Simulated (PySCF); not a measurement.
Structure problem from calculated spectra and properties.

Formula: C5H8O.

* 13C NMR: chemical shifts (computed TMS as zero) by class: 140.6 (1 C), 138.8 (1 C), 138.2 (1 C), 127.1 (1 C), 60.8 (1 C) ppm [GIAO PBE0/pcSseg-1]
* Rotational structure: rotational constants A, B, C: 11.358, 1.542, 1.437 GHz [PBE0-D3(BJ)/def2-SVP]
* NMR, other nuclei: isotropic shieldings of nuclei other than C and H, by class: 294 (1 O) ppm [GIAO PBE0/pcSseg-1]
* Dipole: 1.69 D [CAM-B3LYP/def2-SVPD]
* 1H NMR: chemical shifts (computed TMS as zero) by class: 6.81 (1 H), 6.10 (1 H), 5.81 (1 H), 5.50 (1 H), 5.44 (1 H), 4.32 (2 H), -0.30 (1 H) ppm [GIAO PBE0/pcSseg-1]
* UV, first state: lowest singlet excitation: 5.68 eV (218 nm, f = 0.727) [TDDFT CAM-B3LYP/def2-SVPD]
* Couplings: largest of the computed one-bond spin–spin couplings (means over like bonds): 13C–1H +170.8, 13C–1H +165.7, 13C–1H +164.0, 13C–1H +160.8, 13C–1H +159.0, 13C–1H +145.4 (×2), 13C–13C +76.7, 13C–13C +75.0 Hz [B3LYP/pcJ-1, spin–dipole term left out]

Electronic properties: PySCF, gas phase, density fitting. Levels stand in brackets. Isolated species at its PBE0-D3(BJ)/def2-SVP geometry (one conformer only). NMR values are class means; diastereotopic atoms form classes of their own.

**Question.** Propose a structure and show how it fits.

**Answer.** Numbering: `[CH2:1]=[CH:2]/[CH:3]=[CH:4]\[CH2:5][OH:6]`. Its formula, C5H8O, gives 2 degrees of unsaturation: 0 rings and 2 π bonds in the structure found. 5 carbons fall into 5 classes; from least to most shielded: alkene CH carbon [C4] (140.6 ppm), alkene CH carbon [C2] (138.8 ppm), alkene CH carbon [C3] (138.2 ppm), terminal =CH2 carbon [C1] (127.1 ppm), carbinol carbon (C–OH) [C5] (60.8 ppm). Hydrogen classes from least to most shielded: 1 H on an alkene CH carbon, C2 (6.81 ppm), 1 H on an alkene CH carbon, C3 (6.10 ppm), 1 H on an alkene CH carbon, C4 (5.81 ppm), 1 H on a terminal =CH2 carbon, C1 (5.50 ppm), 1 H on a terminal =CH2 carbon, C1 (5.44 ppm), 2 H on a carbinol carbon (C–OH), C5 (4.32 ppm, a mean of values up to 0.6 ppm apart in this geometry), 1 H on an alcohol oxygen, O6 (-0.30 ppm). The other shieldings belong to: 294 ppm, alcohol oxygen [O6]. The couplings run between: +170.8 Hz, terminal =CH2 carbon [C1] and its hydrogen; +165.7 Hz, terminal =CH2 carbon [C1] and its hydrogen; +164.0 Hz, alkene CH carbon [C4] and its hydrogen; +160.8 Hz, alkene CH carbon [C3] and its hydrogen; +159.0 Hz, alkene CH carbon [C2] and its hydrogen; +145.4 Hz, carbinol carbon (C–OH) [C5] and its hydrogen (with 1 like pair); +76.7 Hz, terminal =CH2 carbon [C1] and alkene CH carbon [C2]; +75.0 Hz, alkene CH carbon [C3] and alkene CH carbon [C4]. The optimised geometry has point group C1 and is an asymmetric top. Structure: `C=C/C=C\CO`. Computed isomers that give other values at the same levels: `C[C@H]1[C@@H]2[C@@H](O)[C@H]12` (rotational constant A: 14.278 GHz; this holds for the one conformer computed); `C1C[C@@H]2O[C@@H]2C1` (rotational constant A: 5.768 GHz; this holds for the one conformer computed); `CO[C@]12C[C@H]1C2` (rotational constant A: 7.696 GHz; this holds for the one conformer computed). The assignments are read from this structure; whether some other isomer fits the data as well wasn't checked.

The values belong to the conformer `[CH2:1]=[CH:2]/[CH:3]=[CH:4]\[CH2:5][OH:6]`: C1–C2–C3–C4 178°, C3–C4–C5–O6 128°, H–O6–C5–C4 -57°.

Wall-clock times with 14 atoms in the input: PBE0/pcSseg-1 NMR shielding, 12 s; B3LYP/pcJ-1 indirect spin-spin coupling, 29 s; PBE0-D3(BJ)/def2-SVP geometry optimisation (4 runs), 38 to 47 s each; TDDFT CAM-B3LYP/def2-SVPD, 68 s. They ran on one thread of Arm Neoverse V1 (where recorded). This isn't a like-for-like benchmark. Some hosts were shared, so the times are rough.
